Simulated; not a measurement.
Input file:

```yaml
crystal:
  periodic: [false, false, false]
  atoms:
    - {symbol: Hf, position_ang: [0.000000, 0.000000, -0.270417]}
    - {symbol: N, position_ang: [0.000000, 0.602863, 1.722987]}
    - {symbol: N, position_ang: [0.000000, -0.602863, 1.722987]}
basis:
  gaussian: {orbitals: def2-SVP}
magnetization: {spin_polarized: true, initial_magnetization: 0}
hamiltonian: {xc: {name: CAM-B3LYP}}
```

```sh
$ dft run in.yaml --threads 1 --pin off --events-out ev --progress --plain --max-ram 2393MiB
```

Log:

```
  # Exact exchange under (alpha + beta erf(omega r))/r, Becke's under what is left of 1/r.
608 factors; integrals over basis functions are off by at most 1.1e-3 eV
149 factors; integrals over basis functions are off by at most 6.9e-5 eV
mean field evaluation 1: about -4237.2468 eV, gradient 7.8e1 eV
mean field evaluation 2: about -3690.2095 eV, gradient 2.4e2 eV
mean field evaluation 4: about -4276.6103 eV, gradient 1.6e1 eV
mean field evaluation 8: about -4278.1480 eV, gradient 5.5e-1 eV
mean field evaluation 16: about -4278.1518 eV, gradient 1.3e-3 eV
mean field evaluation 32: about -4278.1529 eV, gradient 2.2e-2 eV
mean field evaluation 64: about -4278.1335 eV, gradient 3.1e-1 eV
mean field -4278.15289126 eV, -157.2192189177 hartree, gradient 5.4e-6 eV, S^2 0.074793; 7 other end points of the search recorded, 0 dependent functions left out
reference -4278.15299008 eV, -157.2192225492 hartree; 13, 13 occupied and 47, 47 virtual orbitals, 608 factors
Total energy: -4278.15299008 eV, -157.2192225492 hartree
```

Ran on 1 thread of Arm Neoverse V2, shared host: 14 s wall, 0.19 GiB peak host memory.
